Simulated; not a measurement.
Input (HF/def2-TZVP):

Input:
```yaml
crystal:
  periodic: [false, false, false]
  atoms:
    - {symbol: F, position_ang: [-1.02012856, -0.25279695, 0.03047619]}
    - {symbol: C, position_ang: [-0.03126398, 0.59606588, 0.00107136]}
    - {symbol: F, position_ang: [1.04097121, -0.14458031, -0.03119043]}
basis:
  gaussian:
    orbitals: def2-TZVP
hamiltonian:
  xc: {name: HF}
relax: {f_tol: 0.003, max_steps: 100}
```

Output:

```
Functional definition: HF
integrals: 0.01 GiB planned
627 factors; their error is unknown
mean field: 0.13 GiB planned
mean field evaluation 1: about -6441.0259 eV, gradient 3.0e1 eV
mean field evaluation 2: about -6442.1373 eV, gradient 1.9e1 eV
mean field evaluation 4: about -6442.6457 eV, gradient 8.9e-1 eV
mean field evaluation 8: about -6442.7749 eV, gradient 5.9e-1 eV
mean field -6442.77520245 eV, -236.7676216201 hartree, gradient 1.6e-5 eV, S^2 0.000000; 0 other end points of the search recorded, 0 dependent functions left out
the calculation of the forces begins
reference -6442.77520245 eV, -236.7676216201 hartree; 12, 12 occupied and 81, 81 virtual orbitals, 627 factors
relax step   1: F+E_penalty+E_count = -6442.77520245 eV  Δ(F+E_penalty+E_count) = +0.000e0 eV  max|allowed force component| = 1.864e0 eV/Å  Δτ_max = 0.0000 Å  (35 SCF iters, accepted)
these checks for a lower state are left out or cut short: starts, cluster_reference, orbital_swaps, neighbouring_geometries, increment
integrals: 0.01 GiB planned
627 factors; their error is unknown
mean field: 0.13 GiB planned
mean field evaluation 16: about -6442.6857 eV, gradient 2.4e0 eV
mean field -6442.82156408 eV, -236.7693253786 hartree, gradient 1.3e-5 eV, S^2 0.000000; 0 other end points of the search recorded, 0 dependent functions left out
the calculation of the forces begins
reference -6442.82156408 eV, -236.7693253786 hartree; 12, 12 occupied and 81, 81 virtual orbitals, 627 factors
relax step   2: F+E_penalty+E_count = -6442.82156408 eV  Δ(F+E_penalty+E_count) = -4.636e-2 eV  max|allowed force component| = 8.505e-1 eV/Å  Δτ_max = 0.0163 Å  (30 SCF iters, accepted)
these checks for a lower state are left out or cut short: starts, cluster_reference, orbital_swaps, neighbouring_geometries, increment
integrals: 0.01 GiB planned
627 factors; their error is unknown
mean field: 0.13 GiB planned
mean field -6442.82983061 eV, -236.7696291682 hartree, gradient 1.2e-5 eV, S^2 0.000000; 0 other end points of the search recorded, 0 dependent functions left out
the calculation of the forces begins
reference -6442.82983061 eV, -236.7696291682 hartree; 12, 12 occupied and 81, 81 virtual orbitals, 627 factors
relax step   3: F+E_penalty+E_count = -6442.82983061 eV  Δ(F+E_penalty+E_count) = -8.267e-3 eV  max|allowed force component| = 5.720e-2 eV/Å  Δτ_max = 0.0082 Å  (31 SCF iters, accepted)
these checks for a lower state are left out or cut short: starts, cluster_reference, orbital_swaps, neighbouring_geometries, increment
integrals: 0.01 GiB planned
627 factors; their error is unknown
mean field: 0.13 GiB planned
mean field evaluation 32: about -6442.8296 eV, gradient 6.0e-1 eV
mean field -6442.82988826 eV, -236.7696312865 hartree, gradient 1.3e-5 eV, S^2 0.000000; 0 other end points of the search recorded, 0 dependent functions left out
the calculation of the forces begins
reference -6442.82988826 eV, -236.7696312865 hartree; 12, 12 occupied and 81, 81 virtual orbitals, 627 factors
relax step   4: F+E_penalty+E_count = -6442.82988826 eV  Δ(F+E_penalty+E_count) = -5.764e-5 eV  max|allowed force component| = 5.815e-3 eV/Å  Δτ_max = 0.0010 Å  (31 SCF iters, accepted)
these checks for a lower state are left out or cut short: starts, cluster_reference, orbital_swaps, neighbouring_geometries, increment
integrals: 0.01 GiB planned
627 factors; their error is unknown
mean field: 0.13 GiB planned
mean field -6442.82988899 eV, -236.7696313134 hartree, gradient 1.3e-5 eV, S^2 0.000000; 0 other end points of the search recorded, 0 dependent functions left out
the calculation of the forces begins
reference -6442.82988899 eV, -236.7696313134 hartree; 12, 12 occupied and 81, 81 virtual orbitals, 627 factors
relax step   5: F+E_penalty+E_count = -6442.82988899 eV  Δ(F+E_penalty+E_count) = -7.314e-7 eV  max|allowed force component| = 7.896e-4 eV/Å  Δτ_max = 0.0001 Å  (32 SCF iters, accepted)
integrals: 0.01 GiB planned
627 factors; their error is unknown
mean field: 0.13 GiB planned
mean field evaluation 64: about -6442.8299 eV, gradient 1.3e-5 eV
mean field -6442.82988899 eV, -236.7696313134 hartree, gradient 1.3e-5 eV, S^2 0.000000; 1 other end points of the search recorded, 0 dependent functions left out
the calculation of the forces begins
reference -6442.82988899 eV, -236.7696313134 hartree; 12, 12 occupied and 81, 81 virtual orbitals, 627 factors
Total energy: -6442.82988899 eV, -236.7696313134 hartree
Atom 0 at    -0.998570    -0.244037     0.029833 Å, force     0.000177    -0.000387    -0.000005 eV/Å
Atom 1 at    -0.030466     0.580851     0.001044 Å, force    -0.000041     0.000790     0.000001 eV/Å
Atom 2 at     1.018614    -0.138126    -0.030520 Å, force    -0.000135    -0.000403     0.000004 eV/Å
Dipole moment:     0.005603    -0.106820    -0.000192 e Å
```
